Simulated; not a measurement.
Stretching the N1–H2 bond in NH3 (SMILES N) (multiplicity 1 held, fragments rigid). Energies count from the point at 1.014 Å.
Geometry at that point (charge 0, multiplicity 1):
```xyz
4

N      0.0004    -0.0009     0.1116
H     -0.5856    -0.7374    -0.2646
H     -0.3489     0.8782    -0.2523
H      0.9319    -0.1345    -0.2646
```

Restricted levels (R-, RO-) in cc, def2 and unpolarised 6-31G sets keep to the state of the molecule at rest. Active spaces are followed from a long bond inwards. Curves can end on different states.

Frozen-core correlation.

Codes used: the program with Gaussian orbitals. Each number belongs to the level named beside it.

R-PBE/cc-pVTZ gives 6.308 eV for the energy at R = 3.243 Å.

### Question
Predict the shift from PBE, with its sign, for: R-r2SCAN/cc-pVTZ, R-B3LYP/cc-pVTZ, R-wB97X-V/cc-pVTZ, R-MP2/cc-pVTZ, R-CCSD(T)/cc-pVTZ, SC-NEVPT2 on CASSCF(2,2)/cc-pVTZ, FIC-MRCISD+Q on CASSCF(2,2)/cc-pVTZ.

### Answer
R-r2SCAN/cc-pVTZ 0.430; R-B3LYP/cc-pVTZ 0.515; R-wB97X-V/cc-pVTZ 1.576; R-MP2/cc-pVTZ 0.130; R-CCSD(T)/cc-pVTZ -1.914; SC-NEVPT2 on CASSCF(2,2)/cc-pVTZ -1.431; FIC-MRCISD+Q on CASSCF(2,2)/cc-pVTZ -1.456 eV. 4 of 7 lie above PBE; the widest gap is to R-CCSD(T)/cc-pVTZ. That value falls below both multireference levels because restricted CCSD(T) turns over when a bond is stretched this far, which is a failure of the method and not the bond's true energy.

Doubts at one or more of the structures used: a restricted determinant that unrestricted orbitals would lower (R-PBE/cc-pVTZ, R-r2SCAN/cc-pVTZ, R-B3LYP/cc-pVTZ, R-wB97X-V/cc-pVTZ, R-MP2/cc-pVTZ, R-CCSD(T)/cc-pVTZ); other coupled-cluster roots lie near (R-CCSD(T)/cc-pVTZ); T1 above 0.05 (R-CCSD(T)/cc-pVTZ).
